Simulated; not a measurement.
CH2F2, charge +2, singlet, geometry from GFN2-xTB of the parent state (a state made from the parent by changing its charge); HF/3-21G.

The input:
Input:
```yaml
crystal:
  periodic: [false, false, false]
  atoms:
    - {symbol: C, position_ang: [0.01968854, 0.00631445, 0.49889193]}
    - {symbol: F, position_ang: [-0.03994213, 1.08453031, -0.30145729]}
    - {symbol: F, position_ang: [0.01714658, -1.09184124, -0.27616403]}
    - {symbol: H, position_ang: [-0.87297769, -0.00966100, 1.13908803]}
    - {symbol: H, position_ang: [0.96000648, 0.03757263, 1.06615233]}
basis:
  gaussian:
    orbitals: 3-21G.json
hamiltonian:
  xc: hf
total_charge: 2
```
The basis file holds 3-21G in the JSON format of the Basis Set Exchange.

### Question
Write the output that the program gives for this input, abridged.

### Answer

```
Functional definition: HF
337 factors; integrals over basis functions are off by at most 8.7e-4 eV
mean field evaluation 1: about -6388.0514 eV, gradient 8.1e1 eV
mean field evaluation 2: about -6388.0380 eV, gradient 8.1e1 eV
mean field evaluation 4: about -6400.4024 eV, gradient 5.7e0 eV
mean field evaluation 8: about -6400.4995 eV, gradient 7.2e-1 eV
mean field evaluation 16: about -6395.3620 eV, gradient 9.0e0 eV
mean field -6400.50428816 eV, -235.2141941723 hartree, gradient 2.0e-5 eV, S^2 0.000000; 0 other end points of the search recorded, 0 dependent functions left out
reference -6400.50428816 eV, -235.2141941723 hartree; 12, 12 occupied and 19, 19 virtual orbitals, 337 factors
Total energy: -6400.50428816 eV, -235.2141941723 hartree
```
